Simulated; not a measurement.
Eight cases of spin gap of first-row species (electronic energies, eV), adiabatic, each state at its own B3LYP-D3(BJ)/def2-TZVP geometry. Functionals by the program in def2-TZVPD; columns hold the difference against the high level (AFQMC by cisd_afqmc): A = CCSD(T)/CBS(cc-pVQZ,cc-pV5Z) + [CCSDT(Q) - CCSD(T)]/cc-pVQZ + [CCSDTQ - CCSDT(Q)]/cc-pVDZ + core + X2C; B = CCSD(T)/CBS(cc-pVQZ,cc-pV5Z) + [CCSDT(Q) - CCSD(T)]/cc-pVTZ + [CCSDTQ - CCSDT(Q)]/cc-pVDZ + core + X2C; C = CCSD(T)/CBS(cc-pVQZ,cc-pV5Z) + [CCSDT(Q) - CCSD(T)]/cc-pVTZ + core + X2C; D = CCSD(T)/CBS(cc-pVTZ,cc-pVQZ) + [CCSDT(Q) - CCSD(T)]/cc-pVDZ + core + X2C; E = CCSD(T)/CBS(cc-pVTZ,cc-pVQZ) + [CCSDT(Q) - CCSD(T)]/cc-pVTZ + core + X2C. The cases were drawn at random from those of this class that have a high level and all functionals. Left out are anions, K, Ca, elements past Kr, ionisation of Li, Na and Mg. Runs that doubt their state, and full CI more than 15 mEh from coupled cluster, are set aside; a case stays where another high level and all functionals remain. AFQMC serves as high level only in triple zeta or larger, with a steady walk, a bar under 0.8 kcal/mol and agreement with other high levels or trials where they ran; where none ran, an unstable determinant or (outside 3d species) a high T1 diagnostic also bars it, so strongly correlated cases are thinned. No case was kept or dropped by the size of a functional's miss. Each difference is the functional minus the high level; affinities count positive where energy is released, gaps as the second state minus the first. Open shells are spin-unrestricted; no spin-orbit coupling. CBS(X,Y): correlation extrapolated as X^-3, Hartree-Fock from the larger set (Q,5: extrapolated as (X+1)exp(-9√X)). A bracket is a step between two methods taken in the basis named. The functionals are non-relativistic, so their misses hold any scalar relativity. Double hybrids freeze cores in their MP2 part. '+ core + X2C': CCSD(T) terms for core correlation (cc-pwCVTZ) and scalar relativity (cc-pVTZ-DK). The UHF reference of N2O (parent SMILES N#[N+][O-], triplet) is spin-contaminated (<S^2> up to 0.20 over the pure value in the sets run). The UHF reference of CHN (parent SMILES [C-]#[NH+], triplet) is spin-contaminated (<S^2> up to 0.31 over the pure value in the sets run). The UHF reference of CHN (parent SMILES C#N, triplet) is spin-contaminated (<S^2> up to 0.08 over the pure value in the sets run). The determinant of H4N2 (parent SMILES NN, triplet) is a saddle point of the SCF energy; a lower one exists, which strains HF and MP2. The spin of N2O (parent SMILES N#[N+][O-], triplet) was assumed, and the state is the lowest solution found for it. The spin of CHN (parent SMILES [C-]#[NH+], triplet) was assumed, and the state is the lowest solution found for it. The spin of BFO (parent SMILES O=BF, triplet) was assumed, and the state is the lowest solution found for it. The spin of H2BN (parent SMILES B=N, triplet) was assumed, and the state is the lowest solution found for it. The spin of CHN (parent SMILES C#N, triplet) was assumed, and the state is the lowest solution found for it. The spin of H3N (parent SMILES N, triplet) was assumed, and the state is the lowest solution found for it. The spin of H4N2 (parent SMILES NN, triplet) was assumed. The spin of C2H4O (parent SMILES CC=O, triplet) was assumed, and the state is the lowest solution found for it.

```tsv
case	level	value	PBE	B2PLYP	wB97M-V
N2O (nitrous oxide, SMILES [N+](#N)[O-]) → N2O (parent SMILES [N+](#N)[O-], triplet)	C	3.26	-0.05	0.09	-0.12
CHN (SMILES [C-]#[NH+]) → CHN (parent SMILES [NH+]#[C-], triplet)	B	4.65	-0.30	0.00	0.21
BOF (fluoro(oxo)borane, SMILES O=BF) → BOF (parent SMILES O=BF, triplet)	C	4.48	-0.19	-0.08	-0.06
BNH2 (iminoborane, SMILES B=N) → BNH2 (parent SMILES B=N, triplet)	B	4.29	-0.25	-0.05	0.04
CHN (SMILES C#N) → CHN (parent SMILES C#N, triplet)	A	4.82	-0.16	0.05	0.09
NH3 (SMILES N) → NH3 (parent SMILES N, triplet)	A	5.72	-0.50	-0.25	-0.10
N2H4 (SMILES NN) → N2H4 (parent SMILES NN, triplet)	E	4.45	-0.86	-0.44	-0.23
C2H4O (acetaldehyde, SMILES O=CC) → C2H4O (parent SMILES CC=O, triplet)	D	3.47	-0.29	-0.11	-0.11
```

Over these rows, PBE: mean -0.33, mean absolute 0.33, median absolute 0.27, largest -0.86; B2PLYP: mean -0.10, mean absolute 0.13, median absolute 0.09, largest -0.44; wB97M-V: mean -0.04, mean absolute 0.12, median absolute 0.10, largest -0.23 eV. PBE lies above in 0 and below in 8 of the eight. The triplets of NH3 and N2H4 are Rydberg-like, and the high levels' cc-pVnZ sets lack the diffuse functions that such states need, while def2-TZVPD has some. Their high-level gaps are thus likely too large, and part of the negative differences in these two rows, which also weigh on the means and the largest values, comes from the basis and not from the functionals.
